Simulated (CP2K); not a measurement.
# A workflow on C2H2ClO− (SMILES [O-]/C=C/Cl), part 2 of 2

CP2K 2026.2. The steps go on from the part before.

### Step 5. Energy and gradient at GFN1-xTB (run 4)

gas.inp reads:

```
&GLOBAL
    PROJECT_NAME gas
    RUN_TYPE ENERGY_FORCE
    PRINT_LEVEL MEDIUM
&END

&FORCE_EVAL
    METHOD Quickstep
    &DFT
        CHARGE -1
        MULTIPLICITY 1
        # Quickstep
        &QS
            METHOD XTB
            EPS_DEFAULT 1.0E-10
            &XTB
                GFN_TYPE TBLITE
                &TBLITE
                    METHOD GFN1
                &END
                CHECK_ATOMIC_CHARGES F
            &END
        &END
        # no periodic images
        &POISSON
            PERIODIC NONE
            POISSON_SOLVER ANALYTIC
        &END
        &SCF
            SCF_GUESS ATOMIC
            EPS_SCF 1.0E-06
            MAX_SCF 150
            ADDED_MOS 2
            &DIAGONALIZATION
                ALGORITHM STANDARD
            &END
            &MIXING
                METHOD DIRECT_P_MIXING
                ALPHA 0.4
            &END
            &SMEAR ON
                METHOD FERMI_DIRAC
                ELECTRONIC_TEMPERATURE [K] 300
            &END
        &END
        # extra output
        &PRINT
            &MOMENTS
                PERIODIC F
                REFERENCE COM
                MAX_MOMENT 1
            &END
            &MO ON
                ENERGIES T
                OCCUPATION_NUMBERS T
                NDIGITS 6
                &EACH
                    QS_SCF 0
                &END
                ADD_LAST NUMERIC
            &END
            &HIRSHFELD OFF
            &END
        &END
    &END
    &SUBSYS
        &CELL
            ABC [angstrom] 19.9 17 18.7
            PERIODIC NONE
        &END
        &COORD
            O     11.884922     8.405250     9.638359
            C     10.757652     8.334050     9.087249
            C      9.505898     8.662700     9.674781
            Cl     8.015078     8.504630     8.757931
            H     10.700352     7.978470     8.024609
            H      9.340068     9.021530    10.675391
        &END
    &END
    # extra output
    &PRINT
        &FORCES ON
        &END
    &END
&END
```

Started as:

```
$ OMP_NUM_THREADS=1 cp2k.psmp gas.inp > gas.out
```

The log of the run:

```text
CP2K| version string:                                       CP2K version 2026.2
[...]
 GLOBAL| Method name                                                        CP2K
[...]
 GLOBAL| Run type                                                   ENERGY_FORCE
[...]
                             - Atoms:                                          6
[...]
                             - Spherical basis functions:                     25
[...]
 Number of electrons:                                                         24
[...]
  *** SCF run converged in    16 steps ***
[...]
  Fermi energy:                                                -0.03048424384937
[...]
 TB_DIPOLE| Moment [Debye]         -3.97192425       0.03034848      -1.11468259
 TB_DIPOLE| Derivative [a.u.]       0.00000000       0.00000000       0.00000000
[...]
 ENERGY| Total FORCE_EVAL ( QS ) energy [hartree]            -14.453366375323785
 FORCES| Atomic forces [hartree/bohr]
 FORCES|   Atom     x               y               z               |f|
 FORCES|      1  3.57607974E-04  1.15350057E-03  3.46661766E-03   3.67095151E-03
 FORCES|      2 -3.65890362E-02  8.90784597E-03  1.51078801E-02   4.05753044E-02
 FORCES|      3  4.62907321E-02 -9.98243236E-03 -1.53725580E-02   4.97875122E-02
 FORCES|      4 -9.88744311E-03 -1.59269791E-03 -7.69935901E-03   1.26324323E-02
 FORCES|      5 -3.84453389E-03  1.04846259E-03  1.96833546E-03   4.44455387E-03
 FORCES|      6  3.67267308E-03  4.65321140E-04  2.52908374E-03   4.48344910E-03
 FORCES| Sum     2.40692882E-16 -3.25802753E-17 -2.34187669E-17
 FORCES| Total atomic force                                       2.44014296E-16
[...]
```

It took 0.4 s on 1 thread of Arm Neoverse N1, shared host; peak memory 0.14 GiB.

### Step 6. Energy and gradient at GFN1-xTB (run 5)

calc.inp reads:

```
&GLOBAL
  PROJECT calc
  RUN_TYPE ENERGY_FORCE
  PRINT_LEVEL MEDIUM
&END GLOBAL
&FORCE_EVAL
  METHOD Quickstep
  &DFT
    CHARGE -1
    &QS
      METHOD XTB
      EPS_DEFAULT 1.0E-10
      &XTB
        GFN_TYPE TBLITE
        &TBLITE
          METHOD GFN1
        &END TBLITE
        CHECK_ATOMIC_CHARGES F
      &END XTB
    &END QS
    # no periodic images
    &POISSON
      PERIODIC NONE
      POISSON_SOLVER ANALYTIC
    &END POISSON
    &SCF
      SCF_GUESS ATOMIC
      EPS_SCF 1.0E-06
      MAX_SCF 150
      ADDED_MOS 2
      &DIAGONALIZATION
        ALGORITHM STANDARD
      &END DIAGONALIZATION
      &MIXING
        METHOD DIRECT_P_MIXING
        ALPHA 0.4
      &END MIXING
      &SMEAR ON
        METHOD FERMI_DIRAC
        ELECTRONIC_TEMPERATURE [K] 300
      &END SMEAR
    &END SCF
    # extra output
    &PRINT
      &MOMENTS
        PERIODIC F
        REFERENCE COM
        MAX_MOMENT 1
      &END MOMENTS
      &MO ON
        ENERGIES T
        OCCUPATION_NUMBERS T
        NDIGITS 6
        &EACH
          QS_SCF 0
        &END EACH
        ADD_LAST NUMERIC
      &END MO
      &HIRSHFELD OFF
      &END HIRSHFELD
    &END PRINT
  &END DFT
  # structure
  &SUBSYS
    # vacuum box
    &CELL
      ABC 19.9 17.1 18.7
      PERIODIC NONE
    &END CELL
    &COORD
      O     11.914734     8.447422     9.624366
      C     10.787464     8.376222     9.073256
      C      9.476086     8.720528     9.688774
      Cl     7.985266     8.562458     8.771924
      H     10.730164     8.020642     8.010616
      H      9.310256     9.079358    10.689384
    &END COORD
  &END SUBSYS
  &PRINT
    &FORCES ON
    &END FORCES
  &END PRINT
&END FORCE_EVAL
```

Started as:

```
$ OMP_NUM_THREADS=1 cp2k.psmp calc.inp > calc.out
```

The log of the run:

```text
CP2K| version string:                                       CP2K version 2026.2
[...]
 GLOBAL| Method name                                                        CP2K
[...]
 GLOBAL| Run type                                                   ENERGY_FORCE
[...]
                             - Atoms:                                          6
[...]
                             - Spherical basis functions:                     25
[...]
 Number of electrons:                                                         24
[...]
  *** SCF run converged in    14 steps ***
[...]
  Fermi energy:                                                -0.04404237496964
[...]
 TB_DIPOLE| Moment [Debye]         -3.80763000       0.00758221      -1.13185586
 TB_DIPOLE| Derivative [a.u.]       0.00000000       0.00000000       0.00000000
[...]
 ENERGY| Total FORCE_EVAL ( QS ) energy [hartree]            -14.444775324377350
 FORCES| Atomic forces [hartree/bohr]
 FORCES|   Atom     x               y               z               |f|
 FORCES|      1 -7.44388557E-03  1.31185028E-03  1.57479916E-03   7.72090513E-03
 FORCES|      2 -6.14696245E-02  1.65573792E-02  3.00510770E-02   7.03969373E-02
 FORCES|      3  7.72199699E-02 -1.81618064E-02 -3.00222904E-02   8.48181165E-02
 FORCES|      4 -7.56593113E-03 -1.82983540E-03 -7.69737479E-03   1.09472001E-02
 FORCES|      5 -5.72161883E-03  2.04027548E-03  4.31314624E-03   7.45002527E-03
 FORCES|      6  4.98109016E-03  8.21367871E-05  1.78064272E-03   5.29043420E-03
 FORCES| Sum     1.75207071E-16  6.48895000E-17  4.33680869E-19
 FORCES| Total atomic force                                       1.86837772E-16
[...]
```

Run time: 0.4 s. Hardware: 1 thread of Arm Neoverse N1, shared host; peak memory 0.14 GiB.

### Step 7. Energy and forces at GFN1-xTB (run 6)

gas.inp reads:

```
&global
  project_name gas
  run_type ENERGY_FORCE
  print_level MEDIUM
&end global

&force_eval
  method QS
  &dft
    charge -1
    multiplicity 1
    &qs
      method XTB
      eps_default 1.0E-10
      &xtb
        gfn_type TBLITE
        &tblite
          method GFN1
        &end tblite
        check_atomic_charges F
      &end xtb
    &end qs
    &poisson
      periodic NONE
      poisson_solver ANALYTIC
    &end poisson
    &scf
      scf_guess ATOMIC
      eps_scf 1.0E-06
      max_scf 150
      added_mos 2
      &diagonalization
        algorithm STANDARD
      &end diagonalization
      &mixing
        method DIRECT_P_MIXING
        alpha 0.4
      &end mixing
      &smear ON
        method FERMI_DIRAC
        electronic_temperature [K] 300
      &end smear
    &end scf
    &print
      &moments
        periodic F
        reference COM
        max_moment 1
      &end moments
      &mo ON
        energies T
        occupation_numbers T
        ndigits 6
        &each
          qs_scf 0
        &end each
        add_last NUMERIC
      &end mo
      &hirshfeld OFF
      &end hirshfeld
    &end print
  &end dft
  &subsys
    &cell
      abc [angstrom] 20 17.1 18.7
      periodic NONE
    &end cell
    &coord
      O     12.024358     8.431768     9.596380
      C     10.897088     8.360568     9.045270
      C      9.466462     8.736182     9.716760
      Cl     7.975642     8.578113     8.799910
      H     10.839788     8.004988     7.982630
      H      9.300632     9.095013    10.717370
    &end coord
  &end subsys
  &print
    &forces ON
    &end forces
  &end print
&end force_eval
```

Started as:

```
$ OMP_NUM_THREADS=1 cp2k.psmp gas.inp > gas.out
```

The log of the run:

```text
CP2K| version string:                                       CP2K version 2026.2
[...]
 GLOBAL| Method name                                                        CP2K
[...]
 GLOBAL| Run type                                                   ENERGY_FORCE
[...]
                             - Atoms:                                          6
[...]
                             - Spherical basis functions:                     25
[...]
 Number of electrons:                                                         24
[...]
  *** SCF run converged in    14 steps ***
[...]
  Fermi energy:                                                -0.06642060592599
[...]
 TB_DIPOLE| Moment [Debye]         -3.47792368      -0.04070480      -1.17394705
 TB_DIPOLE| Derivative [a.u.]       0.00000000       0.00000000       0.00000000
[...]
 ENERGY| Total FORCE_EVAL ( QS ) energy [hartree]            -14.417027337537627
 FORCES| Atomic forces [hartree/bohr]
 FORCES|   Atom     x               y               z               |f|
 FORCES|      1 -2.05373409E-02  1.54035995E-03 -1.70703753E-03   2.06656492E-02
 FORCES|      2 -8.12439634E-02  2.37401981E-02  4.51485206E-02   9.59300136E-02
 FORCES|      3  1.07480455E-01 -2.62446941E-02 -4.45538401E-02   1.19272280E-01
 FORCES|      4 -4.14129771E-03 -2.18205587E-03 -7.70517020E-03   9.01561769E-03
 FORCES|      5 -8.55266801E-03  3.60698054E-03  8.05975951E-03   1.22930127E-02
 FORCES|      6  6.99481473E-03 -4.60788625E-04  7.57767778E-04   7.05081352E-03
 FORCES| Sum    -8.67361738E-18  1.51788304E-17  2.55221191E-16
 FORCES| Total atomic force                                       2.55819243E-16
[...]
```

Run time: 0.4 s. Hardware: 1 thread of Arm Neoverse N1, shared host; peak memory 0.14 GiB.

### Step 8. Results

The summary covers parts 1 to 2.

| quantity | value |
| --- | --- |
| run 1, GFN1-xTB: total energy | -14.42867 Eh |
| run 1, GFN1-xTB: HOMO energy | -4.55 eV |
| run 1, GFN1-xTB: LUMO energy | 0.32 eV |
| run 1, GFN1-xTB: HOMO–LUMO gap | 4.87 eV |
| run 1, GFN1-xTB: largest force on an atom | 10.633 eV/Å |
| run 2, GFN1-xTB: total energy | -14.44902 Eh |
| run 2, GFN1-xTB: HOMO energy | -4.49 eV |
| run 2, GFN1-xTB: LUMO energy | 0.35 eV |
| run 2, GFN1-xTB: HOMO–LUMO gap | 4.84 eV |
| run 2, GFN1-xTB: largest force on an atom | 4.441 eV/Å |
| run 3, GFN1-xTB: total energy | -14.45579 Eh |
| run 3, GFN1-xTB: HOMO energy | -4.41 eV |
| run 3, GFN1-xTB: LUMO energy | 0.38 eV |
| run 3, GFN1-xTB: HOMO–LUMO gap | 4.79 eV |
| run 3, GFN1-xTB: largest force on an atom | 0.772 eV/Å |
| run 4, GFN1-xTB: total energy | -14.45337 Eh |
| run 4, GFN1-xTB: HOMO energy | -4.31 eV |
| run 4, GFN1-xTB: LUMO energy | 0.07 eV |
| run 4, GFN1-xTB: HOMO–LUMO gap | 4.37 eV |
| run 4, GFN1-xTB: largest force on an atom | 2.560 eV/Å |
| run 5, GFN1-xTB: total energy | -14.44478 Eh |
| run 5, GFN1-xTB: HOMO energy | -4.19 eV |
| run 5, GFN1-xTB: LUMO energy | -0.30 eV |
| run 5, GFN1-xTB: HOMO–LUMO gap | 3.89 eV |
| run 5, GFN1-xTB: largest force on an atom | 4.362 eV/Å |
| run 6, GFN1-xTB: total energy | -14.41703 Eh |
